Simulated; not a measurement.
Start from `OC(O)F` and change one atom or group to get `C=CC(O)F`.

PBE0-D4/def2-TZVP geometries, multiplicity 1. Each molecule was computed in one conformer, which needn't be the lowest.

```
                                        property  `OC(O)F`
             HOMO energy (B3LYP/def2-TZVPP) / eV     -8.81
            HOMO–LUMO gap (PBE0/def2-TZVPP) / eV      9.99
               LUMO energy (PBE/def2-TZVPP) / eV      0.05
size of the dipole moment (B3LYP/def2-TZVPP) / D      2.14
             LUMO energy (B3LYP/def2-TZVPP) / eV      0.50
  size of the dipole moment (PBE/def2-TZVPP) / D      2.05
```

Problem. What does the change do to each property? (An estimate is asked.)

Solution. Computed: 
```json
{"property": "HOMO energy (B3LYP/def2-TZVPP) / eV", "`C=CC(O)F`": "-8.09", "shift": "0.72"}
{"property": "HOMO–LUMO gap (PBE0/def2-TZVPP) / eV", "`C=CC(O)F`": "7.89", "shift": "-2.10"}
{"property": "LUMO energy (PBE/def2-TZVPP) / eV", "`C=CC(O)F`": "-1.47", "shift": "-1.52"}
{"property": "size of the dipole moment (B3LYP/def2-TZVPP) / D", "`C=CC(O)F`": "2.10", "shift": "-0.04"}
{"property": "LUMO energy (B3LYP/def2-TZVPP) / eV", "`C=CC(O)F`": "-0.68", "shift": "-1.18"}
{"property": "size of the dipole moment (PBE/def2-TZVPP) / D", "`C=CC(O)F`": "1.97", "shift": "-0.08"}
```

With PBE0 the HOMO rises by 0.75 eV and the LUMO falls by 1.35 eV, so the gap narrows by about 2.10 eV. PBE moves the HOMO by 0.09 eV and ωB97M-V by 0.95 eV. Dipoles are sizes alone; their direction can turn.

B3LYP here is the variant with VWN-RPA as its local correlation; programs differ in this.

Positive LUMOs are unbound, so they and the gaps depend on the basis.

Wall times of runs on species here (7 to 10 atoms): PBE0-D4/def2-TZVPP single point (2 runs), 1.6 to 2.1 s each on 2 to 4 threads; B97M-V/def2-TZVPP single point, 7 s on 2 threads; wB97M-V/def2-TZVPP single point (2 runs), 7 to 7.5 s each on 2 to 4 threads; PBE0-D4/def2-TZVP relaxation (2 runs), 15 to 18 s each on 2 to 4 threads; PBE0-D4/def2-TZVP vibrational analysis, 60 s on 2 threads. They ran on Arm Neoverse V1 or Arm Neoverse V2. The hosts were shared with other jobs. The program was a development build.
